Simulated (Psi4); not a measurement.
# CH2F (SMILES [CH2]F): UBHLYP/STO-3G (DKH3)

Aim: the vertical electron affinity of CH2F at UBHLYP/STO-3G (DKH3), from 2 runs. 

The calculation is run with Psi4 1.11.

3 further runs of the same task are left out: 1 that didn't finish, 2 set aside as unsound or not needed.

### 1 The structure to begin with

The species is CH2F (4 atoms), meant as a doublet with charge 0. SMILES: `[CH2]F`. Geometry: relaxed at PBE0-D4/def2-TZVP.

Bond lengths: C1–F2 1.331 Å, C1–H3 1.082 Å, C1–H4 1.082 Å. Angles: F2–C1–H3 115.1°, F2–C1–H4 115.1°, H3–C1–H4 124.6°.

### 2 A single-point energy at UBHLYP/STO-3G (DKH3)

input.json

```json
{
  "schema_name": "qcschema_input",
  "schema_version": 1,
  "molecule": {
    "schema_name": "qcschema_molecule",
    "schema_version": 2,
    "symbols": ["C", "F", "H", "H"],
    "geometry": [-0.05688076, -0.10884822, -0.24774309, 1.79523982, 1.31146993, 0.68899415, -1.78938167, 0.89251765, -0.66612846, 0.05102261, -2.09513935, 0.22487741],
    "molecular_charge": 0,
    "molecular_multiplicity": 2
  },
  "driver": "energy",
  "model": {
    "method": "bhhlyp",
    "basis": "STO-3G"
  },
  "keywords": {
    "reference": "uks",
    "scf_type": "pk",
    "relativistic": "dkh",
    "dkh_order": 3
  }
}
```

Command:

```bash
psi4 --qcschema input.json -n 1 --memory 1600MB
```

stdout:

```text
[...]
  Running in c1 symmetry.
[...]
  Nuclear repulsion =   32.286144646998451
[...]
  Multiplicity = 2
[...]
  Nalpha       = 9
  Nbeta        = 8
[...]
    Number of basis functions: 12
[...]
   @UKS iter   1:  -137.15445895819914   -9.75222e-01   1.11561e-02 ADIIS/DIIS
[...]
   @UKS iter   8:  -137.16860181880404   -3.76383e-09   4.99979e-07 DIIS
[...]
   @S^2 Observed:                7.534170723E-01
[...]
    Orbital Energies [Eh]
    ---------------------
    Alpha Occupied:
       1A    -25.057854     2A    -10.433967     3A     -1.299787
       4A     -0.720782     5A     -0.517314     6A     -0.467309
       7A     -0.437285     8A     -0.317375     9A     -0.187105
    Alpha Virtual:
      10A      0.442297    11A      0.496075    12A      0.610663
    Beta Occupied:
       1A    -25.053947     2A    -10.417227     3A     -1.281796
       4A     -0.672273     5A     -0.506306     6A     -0.456786
[...]
  @UKS Final Energy:  -137.16860181880404
   => Energetics <=
    Nuclear Repulsion Energy =             32.2861446469984514
    One-Electron Energy =                -254.2267211307722050
    Two-Electron Energy =                  93.3899644268126679
    DFT Exchange-Correlation Energy =      -8.6179897618429457
    Empirical Dispersion Energy =           0.0000000000000000
    VV10 Nonlocal Energy =                  0.0000000000000000
    Total Energy =                       -137.1686018188040350
[...]
 Multipole Moments:
 ------------------------------------------------------------------------------------
     Multipole            Electronic (a.u.)      Nuclear  (a.u.)        Total (a.u.)
 ------------------------------------------------------------------------------------
 L = 1.  Multiply by 2.5417464519 to convert [e a0] to [Debye]
 Dipole X            :          2.0173102           -2.2315006           -0.2141905
 Dipole Y            :          1.4575722           -1.5857399           -0.1281676
 Dipole Z            :          0.7199238           -0.7072731            0.0126507
 Magnitude           :                                                    0.2499291
[...]
```

The result, in JSON:

```text
{
 "driver": "energy",
 "model": {
  "method": "bhhlyp",
  "basis": "STO-3G"
 },
 "success": true,
 "return_result": -137.16860181880404,
 "properties": {
  "calcinfo_nbasis": 12,
  "calcinfo_nmo": 12,
  "calcinfo_nalpha": 9,
  "calcinfo_nbeta": 8,
  "calcinfo_natom": 4,
  "nuclear_repulsion_energy": 32.28614464699845,
  "return_energy": -137.16860181880404,
  "scf_one_electron_energy": -254.2267211307722,
  "scf_two_electron_energy": 93.38996442681267,
  "scf_xc_energy": -8.617989761842946,
  "scf_dipole_moment": [-0.2141904784368367, -0.12816763122557218, 0.0126507182551866],
  "scf_total_energy": -137.16860181880404,
  "scf_iterations": 8
 }
}
```

Wall time 2.4 s (1 thread of Intel Xeon Platinum 8488C (Sapphire Rapids), shared host); peak memory 0.22 GiB.

### 3 The singlet anion

ch2f.sdf

```

     RDKit          3D

  4  3  0  0  0  0  0  0  0  0999 V2000
   -0.0301   -0.0576   -0.1311 C   0  0  0  0  0  0  0  0  0  0  0  0
    0.9500    0.6940    0.3646 F   0  0  0  0  0  0  0  0  0  0  0  0
   -0.9469    0.4723   -0.3525 H   0  0  0  0  0  0  0  0  0  0  0  0
    0.0270   -1.1087    0.1190 H   0  0  0  0  0  0  0  0  0  0  0  0
  2  1  1  0
  3  1  1  0
  4  1  1  0
M  CHG  1   1  -1
M  END
$$$$
```

calc.py

```python
import psi4
from rdkit import Chem

psi4.set_memory(1600000000)
psi4.set_num_threads(1)
psi4.set_output_file('psi4.out', False)

rd = Chem.SDMolSupplier('ch2f.sdf', removeHs=False, sanitize=False)[0]
xyz = rd.GetConformer().GetPositions()
atoms = '\n'.join(f'{a.GetSymbol()} {x:.4f} {y:.4f} {z:.4f}' for a, (x, y, z) in zip(rd.GetAtoms(), xyz))
geom = psi4.geometry('-1 1\n' + atoms + '')

psi4.set_options({
    'reference': 'uks',
    'scf_type': 'pk',
    'relativistic': 'dkh',
    'dkh_order': 3,
})

energy_value = psi4.energy("bhhlyp/STO-3G")
print('E =', round(energy_value, 9))
for k, v in sorted(psi4.core.scalar_variables().items()):
    print(f'{k:45s} {v:18.10f}')
```

Command:

```bash
python calc.py
```

psi4.out:

```text
[...]
  Running in c1 symmetry.
[...]
  Nuclear repulsion =   32.286144638994458
[...]
  Multiplicity = 1
[...]
  Nalpha       = 9
  Nbeta        = 9
[...]
    Number of basis functions: 12
[...]
   @UKS iter   1:  -136.90104642138493   -7.21809e-01   1.35809e-02 ADIIS/DIIS
[...]
   @UKS iter   6:  -136.92279744632089   -5.66700e-09   5.69895e-07 DIIS
[...]
   @S^2 Observed:                1.065814104E-14
[...]
    Orbital Energies [Eh]
    ---------------------
    Alpha Occupied:
       1A    -24.540770     2A     -9.816525     3A     -0.854943
       4A     -0.265013     5A     -0.084190     6A     -0.031082
       7A      0.024291     8A      0.101131     9A      0.343429
    Alpha Virtual:
      10A      0.896593    11A      0.973458    12A      1.074821
    Beta Occupied:
       1A    -24.540770     2A     -9.816525     3A     -0.854943
       4A     -0.265013     5A     -0.084190     6A     -0.031082
[...]
  @UKS Final Energy:  -136.92279744632089
   => Energetics <=
    Nuclear Repulsion Energy =             32.2861446389944575
    One-Electron Energy =                -261.7575813820955091
    Two-Electron Energy =                 101.4846467993502870
    DFT Exchange-Correlation Energy =      -8.9360075025701207
    Empirical Dispersion Energy =           0.0000000000000000
    VV10 Nonlocal Energy =                  0.0000000000000000
    Total Energy =                       -136.9227974463208852
[...]
 Multipole Moments:
 ------------------------------------------------------------------------------------
     Multipole            Electronic (a.u.)      Nuclear  (a.u.)        Total (a.u.)
 ------------------------------------------------------------------------------------
 L = 1.  Multiply by 2.5417464519 to convert [e a0] to [Debye]
 Dipole X            :          2.8461386           -2.2315006            0.6146380
 Dipole Y            :          2.1328203           -1.5857399            0.5470804
 Dipole Z            :          1.2717594           -0.7072731            0.5644863
 Magnitude           :                                                    0.9978585
[...]
```

On the terminal:

```text
E = -136.922797446
CURRENT ENERGY                                   -136.9227974463
CURRENT REFERENCE ENERGY                         -136.9227974463
DD SOLVATION ENERGY                                 0.0000000000
DFT FUNCTIONAL TOTAL ENERGY                      -136.9227974463
DFT TOTAL ENERGY                                 -136.9227974463
DFT VV10 ENERGY                                     0.0000000000
DFT XC ENERGY                                      -8.9360075026
GRID ELECTRONS ALPHA                                9.0000010112
GRID ELECTRONS BETA                                 9.0000010112
GRID ELECTRONS TOTAL                               18.0000020225
NUCLEAR REPULSION ENERGY                           32.2861446390
ONE-ELECTRON ENERGY                              -261.7575813821
PCM POLARIZATION ENERGY                             0.0000000000
PE ENERGY                                           0.0000000000
SCF ITERATION ENERGY                             -136.9227974463
SCF ITERATIONS                                      6.0000000000
SCF TOTAL ENERGY                                 -136.9227974463
TWO-ELECTRON ENERGY                               101.4846467994
XC GRID RADIAL POINTS                              75.0000000000
XC GRID SPHERICAL POINTS                          302.0000000000
XC GRID TOTAL POINTS                            86832.0000000000
```

It took 2.2 s on 1 thread of Intel Xeon Platinum 8488C (Sapphire Rapids), shared host; peak memory 0.25 GiB.

### 4 Results

At UBHLYP/STO-3G (DKH3):

```
                                                            quantity          value
                                          doublet CH2F: total energy  -137.16860 Eh
                                         doublet CH2F: dipole moment         0.64 D
                    doublet CH2F: HOMO energy (highest over α and β)       -5.09 eV
                     doublet CH2F: LUMO energy (lowest over α and β)        4.11 eV
                                                  doublet CH2F: ⟨S²⟩          0.753
                                         singlet anion: total energy  -136.92280 Eh
                                          singlet anion: HOMO energy        9.35 eV
                                          singlet anion: LUMO energy       24.40 eV
singlet anion: HOMO–LUMO gap (to an unbound level, set by the basis)       15.05 eV
                   vertical electron affinity (to the singlet anion)      -6.689 eV
```

**Reading.** The anion lies 6.69 eV (154 kcal/mol) above the neutral: the electron isn't bound at this level, and such a value depends on the basis. Without diffuse functions anions come out too high. In a minimal basis such a difference can be off by several eV, whatever the method. The HOMO (singlet anion) lies at positive energy, 9.35 eV; only total energies tell whether the electron is bound.
